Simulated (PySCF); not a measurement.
ethane (C2H6), SMILES CC. Heavy atoms are numbered as in [CH3:1][CH3:2]. Hydrogens are named by the atom that carries them.

The structure is a stationary point at ωB97X-D3(BJ)/def2-TZVP.

The numbers are results of PySCF with PBE0/def2-TZVPD, not measurements.

Mulliken values depend strongly on the basis, most of all with diffuse functions as here. ESP charges are fitted to the potential on shells at 1.4 to 2.0 van der Waals radii. Atomic charges (e), one atom of each kind:

```
atom      Mulliken    IAO  meta-Löwdin  ESP fit
--------  --------  -----  -----------  -------
C1 (CH3)     -0.54  -0.43          [?]    -0.06
H on C1       0.18   0.14          [?]     0.02
```

Task: Complete the blanks. (Estimate from the structure and the level; the computed values follow.)

Result: 
- C1 (CH3), meta-Löwdin: -0.34
- H on C1, meta-Löwdin: 0.11
